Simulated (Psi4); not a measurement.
# BH2O (SMILES B[O]): UMP2/6-311+G(d,p) (Cholesky decomposition, density fitting for correlation, cholesky tolerance 1e-05, sweep point 7)

Aim: the vertical ionisation energy of BH2O at UMP2/6-311+G** (Cholesky decomposition, density fitting for correlation, cholesky tolerance 1e-05, sweep point 7), from 2 runs. The job is set up through a Python script.

Program for the calculation: Psi4 1.11.

2 further runs of the same task are left out: 2 set aside as unsound or not needed.

## Step 1: The molecule

BH2O: 4 atoms, total charge 0, spin state doublet. SMILES: `B[O]`. The shape is that of a PBE0-D4/def2-TZVP optimisation.

Bond lengths: B1–O2 1.281 Å, B1–H3 1.211 Å, B1–H4 1.211 Å. Angles: O2–B1–H3 119.9°, O2–B1–H4 119.9°, H3–B1–H4 120.2°.

## Step 2: The energy at UMP2/6-311+G(d,p) (Cholesky decomposition, density fitting for correlation, cholesky tolerance 1e-05, sweep point 7)

bh2o.py

```python
import psi4

psi4.set_memory(1600000000)
psi4.set_num_threads(1)
psi4.core.set_output_file('psi4.out', False)

m = psi4.geometry("""
0 2
B     -0.001100    -0.010300    -0.015100
O      1.025300    -0.340800     0.676900
H     -1.052600    -0.587700     0.151600
H      0.083900     0.878500    -0.833600
symmetry c1
""")

psi4.set_options({
    'reference': 'uhf',
    'puream': True,
    'scf_type': 'cd',
    'num_frozen_docc': 2,
    'cholesky_tolerance': 1e-05,
    'maxiter': 100,
})

e_tot = psi4.energy("mp2/6-311+G**")
print(f'mp2/6-311+G** energy: {e_tot:.10f} Eh')
for k, v in sorted(psi4.core.scalar_variables().items()):
    print(f'{k:45s} {v:18.10f}')
```

Started as:

```
$ python bh2o.py
```

psi4.out:

```text
[...]
  Running in c1 symmetry.
[...]
  Nuclear repulsion =   25.066185915136671
[...]
  Multiplicity = 2
[...]
  Nalpha       = 8
  Nbeta        = 7
[...]
    Number of basis functions: 56
[...]
   @UHF iter   1:  -100.55416803731767   -8.88047e-01   8.85174e-03 ADIIS/DIIS
[...]
   @UHF iter  15:  -100.72921069311576   -4.56168e-12   6.25227e-09 DIIS
[...]
   @S^2 Observed:                7.682084266E-01
[...]
    Orbital Energies [Eh]
    ---------------------
    Alpha Occupied:
       1A    -20.653899     2A     -7.628650     3A     -1.433988
       4A     -0.738398     5A     -0.719090     6A     -0.616918
       7A     -0.604805     8A     -0.482885
    Alpha Virtual:
       9A      0.058285    10A      0.064797    11A      0.074724
      12A      0.077491    13A      0.159833    14A      0.234477
      15A      0.262948    16A      0.270999    17A      0.288282
      18A      0.311691    19A      0.316960    20A      0.359763
      21A      0.489311    22A      0.540334    23A      0.546884
      24A      0.692898    25A      0.726108    26A      0.884507
[...]
  @UHF Final Energy:  -100.72921069311576
   => Energetics <=
    Nuclear Repulsion Energy =             25.0661859151366713
    One-Electron Energy =                -186.8257542567029077
    Two-Electron Energy =                  61.0303576484504902
    Total Energy =                       -100.7292106931157605
  UHF NO Occupations:
  HONO-2 :    6  A 1.9972249
  HONO-1 :    7  A 1.9962021
[...]
 Multipole Moments:
 ------------------------------------------------------------------------------------
     Multipole            Electronic (a.u.)      Nuclear  (a.u.)        Total (a.u.)
 ------------------------------------------------------------------------------------
 L = 1.  Multiply by 2.5417464519 to convert [e a0] to [Debye]
 Dipole X            :          1.0593581           -1.3939566           -0.3345985
 Dipole Y            :         -0.3413644            0.4490229            0.1076586
 Dipole Z            :          0.7144635           -0.9399742           -0.2255107
 Magnitude           :                                                    0.4176142
[...]
```

Standard output:

```text
mp2/6-311+G** energy: -100.9799918956 Eh
CURRENT CORRELATION ENERGY                         -0.2507812025
CURRENT ENERGY                                   -100.9799918956
CURRENT REFERENCE ENERGY                         -100.7292106931
CUSTOM SCS-MP2 CORRELATION ENERGY                  -0.2508664086
CUSTOM SCS-MP2 TOTAL ENERGY                      -100.9800771018
DD SOLVATION ENERGY                                 0.0000000000
HF KINETIC ENERGY                                 100.7683775394
HF POTENTIAL ENERGY                              -201.4975882325
HF TOTAL ENERGY                                  -100.7292106931
HF VIRIAL RATIO                                     1.9996113181
MP2 CORRELATION ENERGY                             -0.2507812025
MP2 DOUBLES ENERGY                                 -0.2507812025
MP2 OPPOSITE-SPIN CORRELATION ENERGY               -0.1930069321
MP2 SAME-SPIN CORRELATION ENERGY                   -0.0577742704
MP2 SINGLES ENERGY                                 -0.0000000000
MP2 TOTAL ENERGY                                 -100.9799918956
NUCLEAR REPULSION ENERGY                           25.0661859151
ONE-ELECTRON ENERGY                              -186.8257542567
PCM POLARIZATION ENERGY                             0.0000000000
PE ENERGY                                           0.0000000000
SCF ITERATION ENERGY                             -100.7292106931
SCF ITERATIONS                                     15.0000000000
SCF TOTAL ENERGY                                 -100.7292106931
SCS-MP2 CORRELATION ENERGY                         -0.2508664086
SCS-MP2 TOTAL ENERGY                             -100.9800771018
TWO-ELECTRON ENERGY                                61.0303576485
```

It took 2.8 s on 1 thread of Intel Xeon Platinum 8259CL at 2.50GHz (Skylake/Cascade Lake), shared host; peak memory 0.2 GiB.

## Step 3: The singlet cation

calc.py

```python
import psi4

psi4.set_memory('1600 MB')
psi4.set_num_threads(1)
psi4.core.set_output_file('bh2o.out', False)

geom = psi4.geometry("""
1 1
B     -0.001100    -0.010300    -0.015100
O      1.025300    -0.340800     0.676900
H     -1.052600    -0.587700     0.151600
H      0.083900     0.878500    -0.833600
symmetry c1
""")

options = {'basis': '6-311+G**', 'puream': True, 'scf_type': 'cd', 'num_frozen_docc': 2, 'cholesky_tolerance': 1e-05}
psi4.set_options(options)

e_tot = psi4.energy('mp2')
print(f'mp2 energy: {e_tot:.10f} Eh')
for k, v in sorted(psi4.core.scalar_variables().items()):
    print(f'{k:45s} {v:18.10f}')
```

Started as:

```
$ python calc.py
```

bh2o.out:

```text
[...]
  Running in c1 symmetry.
[...]
  Nuclear repulsion =   25.066185915136671
[...]
  Multiplicity = 1
[...]
  Nalpha       = 7
  Nbeta        = 7
[...]
    Number of basis functions: 56
[...]
   @RHF iter   1:  -100.09556593210030   -4.29445e-01   7.55520e-03 ADIIS/DIIS
[...]
   @RHF iter  11:  -100.25335246718943   -2.20268e-12   8.45320e-09 DIIS
[...]
    Orbital Energies [Eh]
    ---------------------
    Doubly Occupied:
       1A    -21.075523     2A     -7.970146     3A     -1.732480
       4A     -1.079867     5A     -0.960959     6A     -0.927735
       7A     -0.868927
[...]
  @RHF Final Energy:  -100.25335246718943
   => Energetics <=
    Nuclear Repulsion Energy =             25.0661859151366713
    One-Electron Energy =                -181.4078020545336187
    Two-Electron Energy =                  56.0882636722075105
    Total Energy =                       -100.2533524671894156
[...]
 Multipole Moments:
 ------------------------------------------------------------------------------------
     Multipole            Electronic (a.u.)      Nuclear  (a.u.)        Total (a.u.)
 ------------------------------------------------------------------------------------
 L = 1.  Multiply by 2.5417464519 to convert [e a0] to [Debye]
 Dipole X            :          0.3747243           -1.3939566           -1.0192324
 Dipole Y            :         -0.1206912            0.4490229            0.3283318
 Dipole Z            :          0.2526720           -0.9399742           -0.6873023
 Magnitude           :                                                    1.2724075
[...]
```

The script printed:

```text
mp2 energy: -100.5296478689 Eh
CURRENT CORRELATION ENERGY                         -0.2762954017
CURRENT ENERGY                                   -100.5296478689
CURRENT REFERENCE ENERGY                         -100.2533524672
CUSTOM SCS-MP2 CORRELATION ENERGY                  -0.2774815745
CUSTOM SCS-MP2 TOTAL ENERGY                      -100.5308340417
DD SOLVATION ENERGY                                 0.0000000000
HF KINETIC ENERGY                                 100.1790064719
HF POTENTIAL ENERGY                              -200.4323589391
HF TOTAL ENERGY                                  -100.2533524672
HF VIRIAL RATIO                                     2.0007421315
MP2 CORRELATION ENERGY                             -0.2762954017
MP2 DOUBLES ENERGY                                 -0.2762954017
MP2 OPPOSITE-SPIN CORRELATION ENERGY               -0.2139035853
MP2 SAME-SPIN CORRELATION ENERGY                   -0.0623918164
MP2 SINGLES ENERGY                                 -0.0000000000
MP2 TOTAL ENERGY                                 -100.5296478689
NUCLEAR REPULSION ENERGY                           25.0661859151
ONE-ELECTRON ENERGY                              -181.4078020545
PCM POLARIZATION ENERGY                             0.0000000000
PE ENERGY                                           0.0000000000
SCF ITERATION ENERGY                             -100.2533524672
SCF ITERATIONS                                     11.0000000000
SCF TOTAL ENERGY                                 -100.2533524672
SCS-MP2 CORRELATION ENERGY                         -0.2774815745
SCS-MP2 TOTAL ENERGY                             -100.5308340417
TWO-ELECTRON ENERGY                                56.0882636722
```

Wall time 2.6 s (1 thread of Intel Xeon Platinum 8259CL at 2.50GHz (Skylake/Cascade Lake), shared host); peak memory 0.2 GiB.

## Step 4: Results

Level: UMP2/6-311+G** (Cholesky decomposition, density fitting for correlation, cholesky tolerance 1e-05, sweep point 7), 2 core orbitals frozen.

```
                                                                quantity          value
                                              doublet BH2O: total energy  -100.97999 Eh
doublet BH2O: HOMO energy (Hartree–Fock orbitals) (highest over α and β)      -13.14 eV
 doublet BH2O: LUMO energy (Hartree–Fock orbitals) (lowest over α and β)        1.37 eV
               doublet BH2O: correlation energy (2 core orbitals frozen)     -250.8 mEh
                         doublet BH2O: ⟨S²⟩ of the reference determinant          0.768
                                            singlet cation: total energy  -100.52965 Eh
                     singlet cation: HOMO energy (Hartree–Fock orbitals)      -23.64 eV
                     singlet cation: LUMO energy (Hartree–Fock orbitals)      -10.74 eV
                   singlet cation: HOMO–LUMO gap (Hartree–Fock orbitals)       12.90 eV
             singlet cation: correlation energy (2 core orbitals frozen)     -276.3 mEh
                      vertical ionisation energy (to the singlet cation)      12.254 eV
```

What this shows: Removing an electron at fixed nuclei costs 12.25 eV (283 kcal/mol). Only the singlet of the ionised species was computed; a triplet could lie lower.
